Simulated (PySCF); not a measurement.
**Assignment exercise: C₄H₆N₂**

Molfile (atoms numbered from 1):
```
C4H6N2
     RDKit          3D

 12 12  0  0  0  0  0  0  0  0999 V2000
    1.8495    0.0283    0.3661 C   0  0  0  0  0  0  0  0  0  0  0  0
    0.3793    0.1287    0.1895 C   0  0  0  0  0  0  0  0  0  0  0  0
   -0.4173    0.9491    0.8184 N   0  0  0  0  0  0  0  0  0  0  0  0
   -1.6701    0.6996    0.3507 C   0  0  0  0  0  0  0  0  0  0  0  0
   -1.6334   -0.2935   -0.5813 C   0  0  0  0  0  0  0  0  0  0  0  0
   -0.3161   -0.6552   -0.6794 N   0  0  0  0  0  0  0  0  0  0  0  0
    2.1631    0.7527    1.1109 H   0  0  0  0  0  0  0  0  0  0  0  0
    2.3650    0.2344   -0.5719 H   0  0  0  0  0  0  0  0  0  0  0  0
    2.1302   -0.9706    0.6999 H   0  0  0  0  0  0  0  0  0  0  0  0
   -2.5107    1.2527    0.7180 H   0  0  0  0  0  0  0  0  0  0  0  0
   -2.4004   -0.7606   -1.1635 H   0  0  0  0  0  0  0  0  0  0  0  0
    0.0619   -1.3662   -1.2834 H   0  0  0  0  0  0  0  0  0  0  0  0
  1  2  1  0
  2  3  2  0
  3  4  1  0
  4  5  2  0
  5  6  1  0
  6  2  1  0
  1  7  1  0
  1  8  1  0
  1  9  1  0
  4 10  1  0
  5 11  1  0
  6 12  1  0
M  END
```

PySCF 2.14.0 with density-fitted response routines calculation with J couplings at B3LYP/pcJ-1 (spin–dipole term only in couplings to heteroatoms), coordinates at the GFN2-xTB level and PBE0/pcSseg-1 with gauge-including orbitals; rapidly exchanging positions averaged, no solvent, one conformer, non-relativistic.

Chemical shifts δ = σref − σ; ¹³C (σref 186.93) and ¹H (σref 31.72) against TMS, all at this level.

(1) Assign these signals to the numbered atoms. ¹³C{¹H} NMR (computed): δ 144.8 (C), 133.9 (CH), 118.9 (CH), 16.2 (CH3).

(2) Assign these signals to the numbered atoms. ¹H NMR (500 MHz, computed): δ 8.01 (br s, 1H), 7.09 (d, J = 1.8 Hz, 1H), 6.89 (d, J = 1.8 Hz, 1H), 2.49 (s, 3H).

Answers

(1) 
| δ (ppm) | atoms | environment | reason |
| --- | --- | --- | --- |
| 144.8 | C2 | substituted aromatic carbon next to a ring nitrogen | – |
| 133.9 | C4 | aromatic CH next to a ring nitrogen | – |
| 118.9 | C5 | aromatic CH next to a ring nitrogen | – |
| 16.2 | C1 | methyl carbon on an aromatic ring | saturated and bonded to C and H only |

(2) 
```tsv
δ (ppm)	atoms	environment	reason
8.01	H12	hydrogen on a pyrrole-type ring nitrogen	labile proton, position sensitive to the medium
7.09	H10	hydrogen on an aromatic CH next to a ring nitrogen	ring-current deshielding
6.89	H11	hydrogen on an aromatic CH next to a ring nitrogen	–
2.49	H7/H8/H9	hydrogen on a methyl carbon on an aromatic ring	benzylic-type position, deshielded by the ring
```

OH/NH shifts are gas-phase values; hydrogen bonding in solution moves them, usually downfield. Splittings below 1 Hz are ignored in the labels, and close J values are merged. Unscaled 3J(H,H) at this level run about 10 % above measured values. Shifts are as computed. Against solution values, carbons near 30 ppm lie about +3 ppm off and those near 130 ppm about +5 ppm. Of 1211 compounds with measured shifts, 218 miss one by over three times the rms of a fit or turn the order of signals round; such compounds aren't used in these exercises. Couplings to exchangeable protons are dropped.

Wall time of the runs with 12 atoms in the input: PBE0/pcSseg-1 NMR shielding, 11 s; B3LYP/pcJ-1 indirect spin-spin coupling, 26 s. They ran on one thread (processor not recorded). This isn't a like-for-like benchmark.
